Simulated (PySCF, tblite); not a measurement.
# C₄H₈O: changes of charge

Aim: compute the changes of charge of C₄H₈O (`C[C@@H]1O[C@H]1C`).

Programs: tblite 0.8.0 and PySCF 2.14.0, with routines of our own; each step states its level. All values are computed. Atoms count from 0.

## (1) The system as given

13 atoms, charge 0, multiplicity 1; geometry from: start built from the parent or by distance geometry.

## (2) Geometry optimisation with GFN2-xTB

What the job is given:

```
{"job": {"kind": "relax", "xc": "GFN2-xTB", "basis": "xTB"}, "charge": 0, "multiplicity": 1}
C      1.884100     0.465300     0.470800
C      0.647300    -0.422600     0.258600
O      0.353300    -0.622100    -1.049400
C     -0.549200     0.209700    -0.371500
C     -1.931700    -0.336400    -0.079900
H      1.918100     0.881200     1.484900
H      1.748200     1.348800    -0.220500
H      2.773700    -0.109200     0.233900
H      0.576400    -1.281500     0.983000
H     -0.513900     1.296700    -0.472600
H     -1.900100    -1.355800     0.331300
H     -2.475500    -0.399600    -1.060000
H     -2.539600     0.326400     0.577400
```

On the command line:

```console
OMP_NUM_THREADS=1 python redox_run.py task.json out
```

One launch serves the whole session: the jobs run in the order shown.

Log:

```text
step      E/eV     max force
  0    -453.76712    1.925
  1    -453.92920    1.050
  2    -453.98547    0.623
  3    -454.01188    0.361
  4    -454.02185    0.210
  5    -454.02721    0.241
  6    -454.03335    0.241
  7    -454.03790    0.189
  8    -454.04131    0.157
  9    -454.04496    0.152
 10    -454.04905    0.193
 11    -454.05267    0.168
 12    -454.05513    0.135
 13    -454.05684    0.114
 14    -454.05861    0.117
 15    -454.06036    0.122
 16    -454.06175    0.097
 17    -454.06291    0.081
 18    -454.06408    0.119
 19    -454.06518    0.112
 20    -454.06598    0.069
 21    -454.06650    0.067
 22    -454.06700    0.060
 23    -454.06760    0.071
 24    -454.06818    0.061
 25    -454.06862    0.059
 26    -454.06893    0.048
 27    -454.06918    0.039
 28    -454.06935    0.029
 29    -454.06945    0.027
 30    -454.06954    0.024
 31    -454.06966    0.032
 32    -454.06980    0.038
 33    -454.06995    0.035
 34    -454.07010    0.040
 35    -454.07030    0.046
 36    -454.07061    0.061
 37    -454.07102    0.056
 38    -454.07145    0.059
 39    -454.07185    0.059
 40    -454.07228    0.062
 41    -454.07283    0.081
 42    -454.07340    0.070
 43    -454.07378    0.048
 44    -454.07397    0.048
 45    -454.07413    0.051
 46    -454.07429    0.047
 47    -454.07441    0.044
 48    -454.07451    0.023
 49    -454.07458    0.031
 50    -454.07466    0.032
 51    -454.07474    0.027
 52    -454.07480    0.018
 53    -454.07485    0.019
 54    -454.07491    0.027
 55    -454.07501    0.036
 56    -454.07515    0.035
 57    -454.07526    0.024
 58    -454.07533    0.017
 59    -454.07537    0.015
 60    -454.07540    0.015
 61    -454.07542    0.009
```

Relaxation path: (not every step is listed)

```csv
step,energy from step 0 (eV),largest force (eV/Å)
0,0.0000,1.9250
1,-0.1621,1.0499
2,-0.2184,0.6226
3,-0.2448,0.3612
4,-0.2547,0.2101
5,-0.2601,0.2409
6,-0.2662,0.2405
7,-0.2708,0.1890
8,-0.2742,0.1567
12,-0.2880,0.1354
16,-0.2946,0.0972
20,-0.2989,0.0692
24,-0.3011,0.0614
28,-0.3022,0.0295
32,-0.3027,0.0381
36,-0.3035,0.0612
40,-0.3052,0.0622
44,-0.3068,0.0476
48,-0.3074,0.0225
52,-0.3077,0.0176
56,-0.3080,0.0355
57,-0.3081,0.0241
58,-0.3082,0.0165
59,-0.3083,0.0154
60,-0.3083,0.0150
61,-0.3083,0.0090
```

Close pairs (by a distance rule), those that changed most:

```csv
bond,before (Å),after (Å),change (Å)
C1–O2,1.355,1.402,+0.047
C0–H6,1.130,1.087,-0.043
C1–H8,1.126,1.089,-0.037
C4–H11,1.123,1.088,-0.035
C0–C1,1.537,1.508,-0.030
C1–C3,1.493,1.466,-0.026
C4–H12,1.114,1.088,-0.026
C4–H10,1.100,1.087,-0.013
```

The final coordinates are the input of the step that follows.

## (3) Harmonic vibrations with GFN2-xTB

What the job is given:

```
{"job": {"kind": "ir", "xc": "GFN2-xTB", "basis": "xTB"}, "charge": 0, "multiplicity": 1}
C      1.863399     0.496829     0.493296
C      0.649616    -0.358482     0.231968
O      0.319156    -0.647981    -1.099922
C     -0.563327     0.180296    -0.391696
C     -1.934513    -0.354788    -0.066909
H      1.798475     0.933249     1.487893
H      1.928692     1.293274    -0.243944
H      2.767181    -0.105745     0.432651
H      0.530104    -1.200822     0.911630
H     -0.543478     1.222281    -0.706418
H     -1.877301    -1.412283     0.178631
H     -2.597116    -0.232771    -0.920911
H     -2.349665     0.187916     0.779682
```

Log:

```text
mode    cm-1     km/mol
  1     148.4      0.06
  2     162.8      0.32
  3     236.3      1.87
  4     282.2      0.27
  5     453.4      0.07
  6     474.4     11.48
  7     847.8      2.03
  8     872.6      5.75
  9     960.1      5.55
 10     983.1      3.50
 11    1041.7     17.35
 12    1079.3      4.97
 13    1118.2     35.81
 14    1131.4     30.07
 15    1138.7     20.02
 16    1141.5     12.62
 17    1264.4      2.00
 18    1312.2     21.91
 19    1399.7      0.67
 20    1403.4     14.45
 21    1465.7      7.57
 22    1473.9      4.21
 23    1483.7     21.35
 24    1486.6      3.89
 25    1502.6     20.27
 26    2971.4      9.19
 27    2985.6     71.87
 28    3028.5      9.01
 29    3030.2     43.64
 30    3034.4     15.76
 31    3036.2     29.03
 32    3046.9     14.25
 33    3048.7     40.37
ZPE 293.358  H(298)-E 311.518  G(298)-E 219.475 kJ/mol  S 308.71 J/(mol K)
```

Which atoms move in the most intense modes:

```csv
cm⁻¹,km/mol,atoms
1118,35.8,"C1 18 %, C3 18 %"
1131,30.1,"H9 19 %, H8 18 %, C1 14 %, C3 14 %"
1312,21.9,"H8 35 %, H9 35 %"
1484,21.4,"H10 21 %, H11 21 %, H6 19 %, H7 18 %"
2986,71.9,"H9 54 %, H8 37 %"
3030,43.6,"H12 62 %, H11 15 %"
3036,29.0,"H11 74 %, H12 18 %"
3049,40.4,H10 81 %
```

## (4) Optimising the geometry at PBE0-D3(BJ)/def2-SVP

The job, as its differences from that of step 3:

```diff
@@ -1,2 +1,2 @@
-{"job": {"kind": "ir", "xc": "GFN2-xTB", "basis": "xTB"}, "charge": 0, "multiplicity": 1}
+{"job": {"xc": "PBE0", "basis": "def2-SVP", "d3": "d3bj", "grid": 1, "kind": "geom"}, "charge": 0, "multiplicity": 1}
 C      1.863399     0.496829     0.493296
```

Log:

```text
step   0  E = -231.99475346  max force = 0.013282
step   1  E = -231.99611534  max force = 0.003340
step   2  E = -231.99617974  max force = 0.000310
step   3  E = -231.99620545  max force = 0.000620
step   4  E = -231.99620914  max force = 0.000400
optimisation converged
```

Wall time 16 s (1 thread of Intel Xeon Platinum 8488C, shared host).

Relaxation path:

```csv
step,energy from step 0 (eV),largest force component (eV/Å)
0,0.0000,0.6830
1,-0.0371,0.1717
2,-0.0388,0.0159
3,-0.0395,0.0319
4,-0.0396,0.0206
```

Close pairs (by a distance rule), those that changed most:

```csv
bond,before (Å),after (Å),change (Å)
C4–H11,1.088,1.101,+0.013
C0–H7,1.088,1.101,+0.013
C1–O2,1.402,1.415,+0.013
C4–H12,1.088,1.101,+0.013
C0–H5,1.088,1.101,+0.013
O2–C3,1.402,1.415,+0.013
C4–H10,1.087,1.099,+0.012
C0–H6,1.087,1.099,+0.012
```

The next job starts from the end point, and lists it.

```csv
at the end point,value
point group (found at 0.08 Å tolerance),C2
"rotational constants (GHz, main isotopes)","12.477, 3.425, 3.088"
dipole moment (D),1.91
```

## (5) Harmonic vibrations (C₄H₈O): PBE0-D3(BJ)/def2-SVP

What the job is given:

```
{"job": {"xc": "PBE0", "basis": "def2-SVP", "d3": "d3bj", "grid": 2, "kind": "hessian"}, "charge": 0, "multiplicity": 1}
C      1.895799     0.424070     0.448948
C      0.637870    -0.362931     0.233874
O      0.265505    -0.617253    -1.107789
C     -0.577528     0.221020    -0.340316
C     -1.951326    -0.298465    -0.038443
H      1.947903     0.808172     1.479407
H      1.943957     1.273310    -0.247667
H      2.781467    -0.206981     0.277601
H      0.502428    -1.226331     0.903232
H     -0.528057     1.282653    -0.627283
H     -1.907037    -1.351005     0.276253
H     -2.591126    -0.237693    -0.932282
H     -2.428091     0.290006     0.760486
```

Log:

```text
coarse grid: 10392 points
cycle   1  E = -231.8838743421  dE =  5.581e-01  |g| = 5.797e-01  |ddm| = 3.503e+00
cycle   2  E = -231.7932862634  dE =  9.059e-02  |g| = 9.080e-01  |ddm| = 1.625e+00
cycle   3  E = -231.9537608260  dE = -1.605e-01  |g| = 1.000e-01  |ddm| = 1.082e+00
cycle   4  E = -231.9558430130  dE = -2.082e-03  |g| = 3.005e-02  |ddm| = 1.061e-01
cycle   5  E = -231.9560640210  dE = -2.210e-04  |g| = 3.362e-03  |ddm| = 3.041e-02
cycle   6  E = -231.9560663677  dE = -2.347e-06  |g| = 6.932e-04  |ddm| = 4.210e-03
final grid: 99016 points
cycle   7  E = -231.9961452946  dE = -1.888e-05  |g| = 1.024e-02  |ddm| = 2.568e-02
cycle   8  E = -231.9961151249  dE =  3.017e-05  |g| = 1.619e-02  |ddm| = 2.141e-02
cycle   9  E = -231.9961672442  dE = -5.212e-05  |g| = 1.458e-03  |ddm| = 1.424e-02
cycle  10  E = -231.9961677343  dE = -4.901e-07  |g| = 8.624e-05  |ddm| = 1.579e-03
cycle  11  E = -231.9961677360  dE = -1.705e-09  |g| = 2.498e-05  |ddm| = 1.460e-04
cycle  12  E = -231.9961677362  dE = -1.607e-10  |g| = 5.454e-06  |ddm| = 4.827e-05
cycle  13  E = -231.9961677362  dE = -4.604e-12  |g| = 2.150e-06  |ddm| = 7.898e-06
converged SCF energy = -231.9961677362

mode    cm-1
  1     186.5
  2     209.0
  3     250.3
  4     283.0
  5     464.6
  6     480.7
  7     810.9
  8     839.0
  9     936.7
 10     959.3
 11    1039.9
 12    1059.1
 13    1139.8
 14    1147.6
 15    1173.0
 16    1195.2
 17    1292.4
 18    1351.4
 19    1387.2
 20    1402.3
 21    1447.8
 22    1450.1
 23    1460.4
 24    1465.1
 25    1559.3
 26    3059.2
 27    3059.9
 28    3108.3
 29    3112.2
 30    3153.1
 31    3153.7
 32    3168.9
 33    3169.2
ZPE 298.918  H(298)-E 316.664  G(298)-E 225.808 kJ/mol  S 304.73 J/(mol K)
```

Wall time 2.8 min (1 thread of Intel Xeon Platinum 8488C, shared host); peak memory 1.6 GiB.

Zero-point energy 298.92 kJ/mol (xTB gave 293.36).

## (6) Single point (C4H8O): wB97X-D3(BJ)/ma-def2-TZVP

Geometry: PBE0-D3(BJ)/def2-SVP.

The job, as its differences from that of step 5:

```diff
@@ -1,2 +1,2 @@
-{"job": {"xc": "PBE0", "basis": "def2-SVP", "d3": "d3bj", "grid": 2, "kind": "hessian"}, "charge": 0, "multiplicity": 1}
+{"job": {"kind": "sp", "xc": "wB97X", "basis": "ma-def2-TZVP", "d3": "d3bj", "grid": 2}, "charge": 0, "multiplicity": 1}
 C      1.895799     0.424070     0.448948
```

Log:

```text
coarse grid: 10392 points
cycle   1  E = -232.5513151891  dE =  8.377e-01  |g| = 6.331e-01  |ddm| = 2.465e+00
cycle   2  E = -232.5289318034  dE =  2.238e-02  |g| = 7.803e-01  |ddm| = 1.048e+00
cycle   3  E = -232.6318707119  dE = -1.029e-01  |g| = 4.747e-02  |ddm| = 5.572e-01
cycle   4  E = -232.6323317139  dE = -4.610e-04  |g| = 1.893e-02  |ddm| = 6.039e-02
cycle   5  E = -232.6324164486  dE = -8.473e-05  |g| = 5.099e-03  |ddm| = 2.565e-02
cycle   6  E = -232.6324231789  dE = -6.730e-06  |g| = 6.653e-04  |ddm| = 7.068e-03
final grid: 99016 points
cycle   7  E = -232.6222372396  dE = -5.016e-05  |g| = 5.286e-03  |ddm| = 5.215e-02
cycle   8  E = -232.6222360612  dE =  1.178e-06  |g| = 6.034e-03  |ddm| = 7.156e-03
cycle   9  E = -232.6222419902  dE = -5.929e-06  |g| = 4.449e-04  |ddm| = 3.702e-03
cycle  10  E = -232.6222420288  dE = -3.862e-08  |g| = 1.761e-04  |ddm| = 8.285e-04
cycle  11  E = -232.6222420365  dE = -7.670e-09  |g| = 2.385e-05  |ddm| = 2.294e-04
converged SCF energy = -232.6222420365
```

Run time: 10 s. Hardware: 1 thread of Intel Xeon Platinum 8488C, shared host; peak memory 0.72 GiB.

## (7) Single point (C₄H₈O+ (doublet)): wB97X-D3(BJ)/ma-def2-TZVP

Geometry: PBE0-D3(BJ)/def2-SVP, that of another charge or spin state.

The job, as its differences from that of step 6:

```diff
@@ -1,2 +1,2 @@
-{"job": {"kind": "sp", "xc": "wB97X", "basis": "ma-def2-TZVP", "d3": "d3bj", "grid": 2}, "charge": 0, "multiplicity": 1}
+{"job": {"kind": "sp", "xc": "wB97X", "basis": "ma-def2-TZVP", "d3": "d3bj", "grid": 2}, "charge": 1, "multiplicity": 2}
 C      1.895799     0.424070     0.448948
```

Log:

```text
final grid: 99016 points
cycle   1  E = -232.2499194628  dE = -3.106e-10  |g| = 7.817e-06  |ddm| = 2.166e-05
converged SCF energy = -232.2499194628
```

Run time: 51 s. Hardware: 1 thread of Intel Xeon Platinum 8488C, shared host; peak memory 0.82 GiB.

## (8) Geometry optimisation with GFN2-xTB

This step treats C4H8O+ (doublet), labelled `C[C@@H]1[O+][C@H]1C` (the label fixes atoms and charge, not where charge and spin sit).

What the job is given:

```
{"job": {"kind": "relax", "xc": "GFN2-xTB", "basis": "xTB"}, "charge": 1, "multiplicity": 2}
C      1.912000     0.418000     0.443700
C      0.627100    -0.354300     0.210900
O      0.283000    -0.624900    -1.104600
C     -0.580000     0.235600    -0.360900
C     -1.954600    -0.302300    -0.027100
H      1.936900     0.806400     1.470600
H      1.944400     1.279100    -0.258700
H      2.792900    -0.198000     0.282600
H      0.511400    -1.233200     0.902000
H     -0.537400     1.280000    -0.622000
H     -1.914000    -1.355000     0.269400
H     -2.599600    -0.244400    -0.932400
H     -2.439300     0.292400     0.777100
```

Log:

```text
step      E/eV     max force
  0    -439.48881    2.510
  1    -439.65283    1.271
  2    -439.73004    0.547
  3    -439.74435    0.292
  4    -439.75020    0.219
  5    -439.75346    0.151
  6    -439.75519    0.096
  7    -439.75601    0.077
  8    -439.75675    0.072
  9    -439.75754    0.093
 10    -439.75843    0.102
 11    -439.75974    0.125
 12    -439.76191    0.213
 13    -439.76459    0.263
 14    -439.76864    0.243
 15    -439.77203    0.162
 16    -439.77429    0.116
 17    -439.77689    0.149
 18    -439.77942    0.144
 19    -439.78158    0.125
 20    -439.78311    0.131
 21    -439.78462    0.125
 22    -439.78652    0.132
 23    -439.78826    0.112
 24    -439.78925    0.076
 25    -439.78989    0.066
 26    -439.79059    0.073
 27    -439.79149    0.079
 28    -439.79224    0.072
 29    -439.79267    0.044
 30    -439.79290    0.036
 31    -439.79307    0.034
 32    -439.79321    0.026
 33    -439.79331    0.026
 34    -439.79337    0.020
 35    -439.79342    0.016
 36    -439.79346    0.016
 37    -439.79349    0.017
 38    -439.79353    0.019
 39    -439.79359    0.020
 40    -439.79366    0.024
 41    -439.79376    0.029
 42    -439.79388    0.033
 43    -439.79402    0.032
 44    -439.79415    0.032
 45    -439.79429    0.032
 46    -439.79442    0.029
 47    -439.79452    0.026
 48    -439.79459    0.019
 49    -439.79462    0.012
 50    -439.79463    0.009
```

Step by step: (not every step is listed)

```csv
step,energy from step 0 (eV),largest force (eV/Å)
0,0.0000,2.5104
1,-0.1640,1.2713
2,-0.2412,0.5468
3,-0.2555,0.2924
4,-0.2614,0.2192
5,-0.2647,0.1510
6,-0.2664,0.0965
7,-0.2672,0.0768
8,-0.2679,0.0715
11,-0.2709,0.1250
14,-0.2798,0.2428
17,-0.2881,0.1487
20,-0.2943,0.1307
23,-0.2994,0.1119
26,-0.3018,0.0733
29,-0.3039,0.0438
32,-0.3044,0.0262
35,-0.3046,0.0163
38,-0.3047,0.0190
41,-0.3050,0.0293
44,-0.3053,0.0316
45,-0.3055,0.0324
46,-0.3056,0.0293
47,-0.3057,0.0257
48,-0.3058,0.0194
49,-0.3058,0.0124
50,-0.3058,0.0090
```

Close pairs (by a distance rule), those that changed most:

```csv
bond,before (Å),after (Å),change (Å)
C1–C3,1.460,1.577,+0.117
O2–C3,1.428,1.372,-0.056
C0–C1,1.517,1.469,-0.048
C1–H8,1.124,1.091,-0.033
C3–C4,1.513,1.480,-0.033
C0–H6,1.112,1.091,-0.021
C4–H12,1.111,1.092,-0.019
C0–H7,1.087,1.102,+0.015
```

The next job starts from the end point, and lists it.

## (9) Vibrational analysis with GFN2-xTB

What the job is given:

```
{"job": {"kind": "ir", "xc": "GFN2-xTB", "basis": "xTB"}, "charge": 1, "multiplicity": 2}
C      1.876609     0.425511     0.473642
C      0.674387    -0.366255     0.181685
O      0.320050    -0.558680    -1.129247
C     -0.623663     0.213457    -0.500344
C     -1.908600    -0.324785     0.000638
H      1.880739     0.772182     1.509024
H      2.007079     1.239592    -0.240865
H      2.779649    -0.199040     0.376963
H      0.400329    -1.143264     0.896839
H     -0.632350     1.251983    -0.833320
H     -1.857758    -1.389282     0.220778
H     -2.659331    -0.139561    -0.780703
H     -2.274153     0.217687     0.875475
```

Log:

```text
mode    cm-1     km/mol
  1     114.4     16.73
  2     182.0     11.03
  3     202.8      1.24
  4     265.5      3.34
  5     419.9      1.54
  6     470.7     12.03
  7     663.7     10.45
  8     791.2     14.73
  9     859.7     29.44
 10     884.3     27.57
 11     937.9     50.71
 12     956.0      2.58
 13     990.3      8.84
 14    1070.7     55.94
 15    1101.5     10.57
 16    1170.3    107.07
 17    1232.2     23.58
 18    1269.5     20.45
 19    1296.9    636.43
 20    1312.9     61.13
 21    1320.5     72.68
 22    1335.1     30.42
 23    1372.6     26.04
 24    1397.8     61.89
 25    1417.3     33.54
 26    2860.9    154.62
 27    2895.9    134.24
 28    2949.9     16.02
 29    2977.6      7.71
 30    2984.8    133.14
 31    2989.9     28.81
 32    3017.5      7.01
 33    3047.7      5.19
ZPE 279.687  H(298)-E 298.732  G(298)-E 201.733 kJ/mol  S 325.34 J/(mol K)
```

The strongest bands and the atoms that carry them (share of the mass-weighted mode):

```csv
cm⁻¹,km/mol,atoms
1170,107.1,"C1 27 %, C0 19 %, H8 18 %, C3 12 %"
1297,636.4,"H5 25 %, H7 17 %, H6 14 %, H11 14 %"
1313,61.1,"H10 18 %, H6 17 %, H7 17 %"
1320,72.7,"H12 27 %, H11 23 %, H5 15 %, H7 11 %"
1398,61.9,"H6 30 %, H5 20 %, C0 16 %"
2861,154.6,H7 90 %
2896,134.2,H11 90 %
2985,133.1,"H12 56 %, H5 28 %"
```

## (10) Relaxing the molecule at PBE0-D3(BJ)/def2-SVP

This step treats C4H8O+ (doublet), labelled `C[C@@H]1[O+][C@H]1C` (the label fixes atoms and charge, not where charge and spin sit).

The job, as its differences from that of step 9:

```diff
@@ -1,2 +1,2 @@
-{"job": {"kind": "ir", "xc": "GFN2-xTB", "basis": "xTB"}, "charge": 1, "multiplicity": 2}
+{"job": {"xc": "PBE0", "basis": "def2-SVP", "d3": "d3bj", "grid": 1, "kind": "geom"}, "charge": 1, "multiplicity": 2}
 C      1.876609     0.425511     0.473642
```

Log:

```text
step   0  E = -231.64165415  max force = 0.039705
step   1  E = -231.64828302  max force = 0.006867
step   2  E = -231.64904521  max force = 0.002278
step   3  E = -231.64923573  max force = 0.001517
step   4  E = -231.64928423  max force = 0.000824
step   5  E = -231.64931138  max force = 0.000602
step   6  E = -231.64934412  max force = 0.000637
step   7  E = -231.64936584  max force = 0.000258
step   8  E = -231.64937596  max force = 0.000102
optimisation converged
```

It took 51 s on 1 thread of Intel Xeon Platinum 8488C, shared host.

Relaxation path:

```csv
step,energy from step 0 (eV),largest force component (eV/Å)
0,0.0000,2.0417
1,-0.1804,0.3531
2,-0.2011,0.1171
3,-0.2063,0.0780
4,-0.2076,0.0424
5,-0.2084,0.0310
6,-0.2093,0.0328
7,-0.2098,0.0133
8,-0.2101,0.0052
```

Close pairs (by a distance rule), those that changed most:

```csv
bond,before (Å),after (Å),change (Å)
C1–C3,1.577,1.771,+0.194
C3–C4,1.480,1.460,-0.021
C4–H11,1.099,1.113,+0.013
C0–C1,1.469,1.457,-0.012
C1–O2,1.372,1.360,-0.012
C1–H8,1.091,1.101,+0.010
C0–H7,1.102,1.113,+0.010
C4–H10,1.088,1.098,+0.010
```

The end geometry stands in the next job.

```csv
at the end point,value
point group (found at 0.08 Å tolerance),C1
"rotational constants (GHz, main isotopes)","13.574, 3.138, 2.947"
⟨S²⟩,0.753
```

## (11) Harmonic vibrations (C₄H₈O+ (doublet), C[CH]/[O+]=C/C): PBE0-D3(BJ)/def2-SVP

What the job is given:

```
{"job": {"xc": "PBE0", "basis": "def2-SVP", "d3": "d3bj", "grid": 2, "kind": "hessian"}, "charge": 1, "multiplicity": 2}
C      1.919200     0.531803     0.565438
C      0.796247    -0.324215     0.207628
O      0.327363    -0.336952    -1.068609
C     -0.734062     0.267600    -0.459517
C     -1.950857    -0.478566    -0.153143
H      1.914168     0.773488     1.639198
H      1.989285     1.428744    -0.064541
H      2.840644    -0.067765     0.394444
H      0.491737    -1.165726     0.849730
H     -0.734621     1.366925    -0.505317
H     -1.782161    -1.555933    -0.024789
H     -2.612791    -0.344346    -1.037273
H     -2.493863    -0.040109     0.697834
```

Log:

```text
coarse grid: 10392 points
cycle   1  E = -231.5317767071  dE =  8.875e-01  |g| = 4.263e-01  |ddm| = 2.479e+00
cycle   2  E = -231.4491540898  dE =  8.262e-02  |g| = 6.336e-01  |ddm| = 8.862e-01
cycle   3  E = -231.6081735175  dE = -1.590e-01  |g| = 6.698e-02  |ddm| = 5.281e-01
cycle   4  E = -231.6096722508  dE = -1.499e-03  |g| = 2.989e-02  |ddm| = 7.856e-02
cycle   5  E = -231.6100897199  dE = -4.175e-04  |g| = 3.278e-03  |ddm| = 3.418e-02
cycle   6  E = -231.6100979460  dE = -8.226e-06  |g| = 1.237e-03  |ddm| = 4.960e-03
final grid: 99016 points
cycle   7  E = -231.6493435720  dE = -2.098e-05  |g| = 6.264e-03  |ddm| = 1.760e-02
cycle   8  E = -231.6493229715  dE =  2.060e-05  |g| = 9.733e-03  |ddm| = 1.203e-02
cycle   9  E = -231.6493599705  dE = -3.700e-05  |g| = 8.227e-04  |ddm| = 7.674e-03
cycle  10  E = -231.6493602903  dE = -3.198e-07  |g| = 1.116e-04  |ddm| = 8.221e-04
cycle  11  E = -231.6493602989  dE = -8.628e-09  |g| = 5.376e-05  |ddm| = 1.584e-04
cycle  12  E = -231.6493603011  dE = -2.187e-09  |g| = 2.260e-05  |ddm| = 1.008e-04
cycle  13  E = -231.6493603015  dE = -3.503e-10  |g| = 7.952e-06  |ddm| = 3.803e-05
cycle  14  E = -231.6493603015  dE = -5.008e-11  |g| = 2.194e-06  |ddm| = 1.480e-05
converged SCF energy = -231.6493603015

mode    cm-1
  1      83.1
  2     138.7
  3     166.3
  4     201.2
  5     389.6
  6     496.6
  7     519.1
  8     689.2
  9     762.3
 10     845.1
 11     932.3
 12     993.1
 13    1014.0
 14    1118.4
 15    1150.3
 16    1189.4
 17    1276.4
 18    1326.9
 19    1338.0
 20    1365.5
 21    1378.0
 22    1397.2
 23    1418.2
 24    1457.9
 25    1518.0
 26    2992.8
 27    2996.7
 28    3119.7
 29    3122.3
 30    3154.5
 31    3172.2
 32    3200.7
 33    3203.1
ZPE 287.861  H(298)-E 307.991  G(298)-E 208.458 kJ/mol  S 333.84 J/(mol K)
```

Wall time 6.3 min (1 thread of Intel Xeon Platinum 8488C, shared host); peak memory 1.8 GiB.

Zero-point energy 287.86 kJ/mol (xTB gave 279.69).

(Part 1 of 2 ends here.)
